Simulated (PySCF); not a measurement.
C4H7O (doublet state).
Atom-mapped SMILES: `[CH2:1][CH2:2][O:3][CH:4]=[CH2:5]` (hydrogens: H6, H7 on C1; H8, H9 on C2; H10 on C4; H11, H12 on C5)

Structure used (PBE0-D3(BJ)/def2-SVP), in Å, numbered top down from 1:
```xyz
12
C4H7O angstrom
C     -2.2029   -0.4462    0.0026
C     -0.8322    0.0702   -0.1806
O      0.0685   -0.7272    0.5471
C      1.3682   -0.4022    0.4930
C      1.9430    0.6057   -0.1745
H     -3.0371    0.0202   -0.5240
H     -2.3829   -1.2796    0.6834
H     -0.7505    1.1289    0.1544
H     -0.5450    0.0801   -1.2554
H      1.9572   -1.0988    1.0976
H      1.3916    1.3204   -0.7873
H      3.0246    0.7270   -0.1082
```

The hyperfine couplings belong to this conformer and change with its torsions.

Level of theory: PySCF 2.14.0, UKS B3LYP, IGLO-III on C O, pcH-1 on H, non-relativistic, mean-field spin-orbit, GIAO. Geometry: PBE0-D3(BJ)/def2-SVP, one conformer, isolated molecule. No stability test was run, so a lower SCF solution isn't excluded.

Computed for the main isotopes (class means, splittings of 0.05 mT or more): g = 2.0026; H8/H9 1H +121.6 MHz (4.34 mT); H6/H7 1H -65.8 MHz (2.35 mT); 9 first-order lines, 13.38 mT wide.

(1) What changes when 1H at H6/H7 is replaced by 2H at both sites?

(2) Where do the 13C satellites of C1 appear, and how strong are they?

(3) Where do the 13C satellites of C2 appear, and how strong are they?

Results:

(1) Only the nuclear moment changes in this model. The ratio of g factors is 0.85744/5.58569 = 0.1535, so a goes from -65.8 to -10.1 MHz (0.361 mT). The spin goes from 1/2 to 1, so the 1:2:1 triplet becomes a 1:2:3:2:1 quintet. The spectrum then has 15 first-order lines over 10.12 mT.

```
offset from centre (mT)  relative intensity
                  -5.06                   1
                  -4.70                   2
                  -4.34                   3
                  -3.98                   2
                  -3.62                   1
                  -0.72                   2
                  -0.36                   4
                   0.00                   6
                  +0.36                   4
                  +0.72                   2
                  +3.62                   1
                  +3.98                   2
                  +4.34                   3
                  +4.70                   2
                  +5.06                   1
```

(2) a = +84.5 MHz, or 3.02 mT in magnitude, and I = 1/2, so to first order each main line has two satellites, at ±1.51 mT. The isotope's abundance is about 1.07 %, shared among 2 lines, so each has 0.54 % of the main line's intensity.

(3) a = -37.3 MHz, or 1.33 mT in magnitude, and I = 1/2, so to first order each main line has two satellites, at ±0.67 mT. The isotope's abundance is about 1.07 %, shared among 2 lines, so each has 0.54 % of the main line's intensity.

Nuclei that the bonding pattern makes equivalent are averaged, as if the motion that swaps them (rotation, inversion, ring flip) were fast. The 1H value of +121.6 MHz is a mean of couplings from 115.0 to 128.2 MHz in this one geometry, not an average over conformers.

The PySCF run behind this (12 atoms in its input) needed 26 s of wall time on one thread (processor not recorded).
